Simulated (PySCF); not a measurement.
**singlet CCl2F+: levels of theory compared**

Aim: a comparison of 4 runs (B2PLYP/STO-3G, M06-2X/STO-3G, wB97X-V/STO-3G, NEVPT2(2,2)/STO-3G) of singlet CCl2F+. Input form: a Python script.

The results are computed with PySCF 2.14.0.

8 further runs of the same task are left out: 2 that didn't finish, 6 set aside as unsound or not needed.

**1. The molecule**

CCl2F+ has 4 atoms, charge +1, and is taken as a singlet. SMILES of the parent species: `F[C](Cl)Cl`. The shape is that of a PBE0-D4/def2-TZVP optimisation. That shape belongs to the parent species and isn't relaxed for this state.

Bond lengths: F1–C2 1.320 Å, C2–Cl3 1.708 Å, C2–Cl4 1.708 Å. Angles: F1–C2–Cl3 113.5°, F1–C2–Cl4 113.5°, Cl3–C2–Cl4 117.7°.

**2. The energy at B2PLYP/STO-3G (run 1)**

File calc.py:

```python
from pyscf import gto, dft, mp

mol = gto.M(
    atom='''
F      2.278821    -0.148344     1.223409
C     -0.070298     0.203335     0.459014
Cl    -1.764626    -2.532044     0.204090
Cl    -0.339017     2.363103    -1.924686
''',
    charge=1,
    unit='bohr',
    basis='sto-3g',
    max_memory=1860,
    verbose=4,
)

calc0 = dft.RKS(mol, xc='0.53*HF + 0.47*B88, 0.73*LYP')
calc0.grids.level = 5
calc0.conv_tol = 1e-10
calc0.kernel()
if not calc0.converged:
    calc0 = calc0.newton().run(calc0.mo_coeff, calc0.mo_occ)

pt = mp.MP2(calc0, frozen=12).run()
e_tot = calc0.e_tot + 0.27 * pt.e_corr
print('PT2 part  %.8f' % (0.27 * pt.e_corr))
print('E(%s) = %.9f' % ('B2PLYP', e_tot))
```

The run is started by

```bash
OMP_NUM_THREADS=1 python calc.py
```

The log of the run:

```text
PySCF version 2.14.0

[... 74 lines left out ...]
converged SCF energy = -1045.51149472649
[... 1 line left out ...]
******** <class 'pyscf.mp.mp2.RMP2'> ********
nocc = 12, nmo = 16
frozen orbitals 12
E(RMP2) = -1045.70949406278  E_corr = -0.197999336292109
E(SCS-RMP2) = -1045.70749415708  E_corr = -0.195999430588737
E_corr(same-spin) = -0.0479997380328391
E_corr(oppo-spin) = -0.14999959825927
PT2 part  -0.05345982
E(B2PLYP) = -1045.564954547
```

It took 4.2 s on 1 thread of Arm Neoverse V1, shared host; peak memory 0.23 GiB.

**3. The energy at M06-2X/STO-3G (run 2)**

File job.py:

```python
from pyscf import gto, dft

system = gto.M(
    atom='''
F      2.278821    -0.148344     1.223409
C     -0.070298     0.203335     0.459014
Cl    -1.764626    -2.532044     0.204090
Cl    -0.339017     2.363103    -1.924686
''',
    charge=1,
    max_memory=1860,
    basis='sto-3g',
    spin=0,
    unit='bohr',
    verbose=3,
)

mf = dft.RKS(system)
mf.xc = 'm06-2x'
mf.conv_tol = 1e-10
mf.grids.level = 5
mf.kernel()
if not mf.converged:
    mf = mf.newton().run(mf.mo_coeff, mf.mo_occ)

e_tot = mf.e_tot
print('Final energy', e_tot)
```

The run is started by

```bash
OMP_NUM_THREADS=1 python job.py
```

The log of the run:

```text
converged SCF energy = -1046.08073950146
Final energy -1046.0807395014558
```

It took 6 s on 1 thread of Arm Neoverse V1, shared host; peak memory 0.24 GiB.

Run 3 isn't shown in full; the table further down has it.

**4. A single-point energy at NEVPT2(2,2)/STO-3G (run 4)**

File job.py:

```python
import numpy
from pyscf import gto, scf, mp, mcscf, mrpt

mol = gto.M(
    atom='''
F      2.278821    -0.148344     1.223409
C     -0.070298     0.203335     0.459014
Cl    -1.764626    -2.532044     0.204090
Cl    -0.339017     2.363103    -1.924686
''',
    verbose=3,
    spin=0,
    charge=1,
    unit='bohr',
    basis='sto-3g',
    max_memory=1860,
)

mf = mol.RHF()
mf.conv_tol = 1e-10
mf.kernel()
if not mf.converged:
    mf = mf.newton().run(mf.mo_coeff, mf.mo_occ)

pt = mp.MP2(scf.addons.convert_to_uhf(mf)).run()
noons, natorbs = mcscf.addons.make_natural_orbitals(pt)
print('natural occupations', numpy.round(noons[:40], 4))
cas = mcscf.CASSCF(mf, 2, 2)
cas.fix_spin_(ss=0.0)
cas.natorb = True
cas.kernel(natorbs)
e_pt2 = mrpt.NEVPT(cas).kernel()
energy = cas.e_tot + e_pt2
print('E(%s) = %.9f' % ('NEVPT2', energy))
```

The run is started by

```bash
OMP_NUM_THREADS=1 python job.py
```

The log of the run:

```text
converged SCF energy = -1044.22840542353
E(UMP2) = -1044.36111338688  E_corr = -0.132707963355417
E(SCS-UMP2) = -1044.36088317011  E_corr = -0.13247774657916
natural occupations [2.     2.     2.     2.     2.     2.     2.     2.     2.     2.
 2.     2.     1.9991 1.9989 1.9989 1.9983 1.9968 1.9949 1.9921 1.984
 1.9822 1.9714 1.9697 1.968  0.0587 0.0295 0.0295 0.028 ]
CASSCF energy = -1044.25220832953
CASCI E = -1044.25220832953  E(CI) = -2.86326936324076  S^2 = 0.0000000
Sr    (-1)',   E = -0.00000000001955
Si    (+1)',   E = 0.00000000010258
Sijrs (0)  ,   E = -0.06495920318414
Sijr  (+1) ,   E = -0.01201642264825
Srsi  (-1) ,   E = -0.00165759935725
Srs   (-2) ,   E = -0.00015467705740
Sij   (+2) ,   E = -0.00184912688742
Sir   (0)' ,   E = -0.02710053344304
Nevpt2 Energy = -0.107737562494475
E(NEVPT2) = -1044.359945892
```

It took 1.4 s on 1 thread of Arm Neoverse V1, shared host; peak memory 0.12 GiB.

**5. All runs side by side**

```tsv
run	level	frozen core orbitals	nlc grid	energy (Eh)	HOMO energy (eV)	LUMO energy (eV)	HOMO–LUMO gap (eV)	wall time
1	B2PLYP/STO-3G	12	–	-1045.564955	-17.36	-9.48	7.88	4.2 s
2	M06-2X/STO-3G	–	–	-1046.080740	-17.36	-9.89	7.47	6 s
3	wB97X-V/STO-3G	–	1	-1045.924659	-18.47	-8.58	9.89	24 s
4	NEVPT2(2,2)/STO-3G	–	–	-1044.359946	-19.62	-6.93	12.69	1.4 s
```

**6. Outcome**

| quantity | value |
| --- | --- |
| run 4: total energy | -1044.35995 Eh |
| run 4: HOMO energy (Hartree–Fock orbitals) | -19.62 eV |
| run 4: LUMO energy (Hartree–Fock orbitals) | -6.93 eV |
| run 4: HOMO–LUMO gap (Hartree–Fock orbitals) | 12.69 eV |

**Reading.** Over runs 1, 2, 3 the HOMO–LUMO gap runs from 7.47 eV (M06-2X/STO-3G) to 9.89 eV (wB97X-V/STO-3G). Totals of different functionals can't be ranked against each other. In runs 1, 2, 3, 4 the basis is minimal, so the values are rough. All runs together took 35 s, the longest 24 s.
